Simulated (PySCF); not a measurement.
Gas-phase reaction: (CH₃)₂SiCl₂ + C₄H₈ (isobutene) ⇌ SiH₂ + C₄H₁₀ (isobutane) + t-C₂H₂Cl₂

Method: PySCF energies plus ideal-gas RRHO corrections (1 bar). † marks an energy on the PBE0/def2-TZVP geometry and frequencies; other levels use their own. MP2 and CCSD(T) freeze the core. 6-31G* has spherical d functions here. All species are closed-shell singlets. B3LYP is the form with VWN-RPA correlation. MP2 isn't extrapolated to the basis-set limit. CCSD(T) isn't extrapolated to the basis-set limit.

```csv
level,"ΔH°(298 K), kJ"
B3LYP/6-31G*,…
B3LYP/def2-TZVP†,590
CCSD(T)/def2-SVP†,567
HF/6-31G*,…
M06-2X/def2-TZVP†,…
MP2/def2-SVP†,603
MP2/def2-TZVPP†,638
r2SCAN/def2-TZVP†,…
LDA/def2-TZVP†,625
ωB97X-V/def2-TZVP†,622
```

Q: Fill in the missing entries.

A: 
- B3LYP/6-31G*, ΔH°(298 K), kJ: 567
- HF/6-31G*, ΔH°(298 K), kJ: 578
- M06-2X/def2-TZVP†, ΔH°(298 K), kJ: 616
- r2SCAN/def2-TZVP†, ΔH°(298 K), kJ: 639
